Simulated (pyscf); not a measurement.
F–C•(F)–O–SiH₃ → O=C•–F + F–SiH₃ (elimination; doublet surface; C–F, O–Si broken, F–Si formed). PySCF, gas phase, ωB97X-D3(BJ)/def2-SVP geometries. Energies in kcal/mol from the reactant's lowest minimum found.

| level | barrier | reaction energy |
|---|---|---|
| ωB97X-D3(BJ)/def2-TZVP | 31.9 | -2.4 |
| r²SCAN/def2-TZVP | 29.4 | -2.2 |
| PBE0-D3(BJ)/def2-TZVP | (withheld) | -0.4 |
| M06-2X/def2-TZVP | (withheld) | (withheld) |
| ωB97M-D3(BJ)/def2-TZVP | 30.4 | -5.1 |
| HF/def2-TZVP | 45.3 | -3.6 |

Q: Complete the blanks.

A: 
- PBE0-D3(BJ)/def2-TZVP, barrier: 31.8
- M06-2X/def2-TZVP, barrier: 34.9
- M06-2X/def2-TZVP, reaction energy: -0.2

The functionals in the table span 5.5 kcal/mol in this barrier, from r²SCAN to M06-2X. The same reactants have a lower exit, to O=C(F)–F + SiH₃• (no saddle found, reaction energy +22.4 kcal/mol at ωB97M-D3(BJ), against +30.4 kcal/mol here). This is the saddle that the search found; another between the same sides may lie lower.
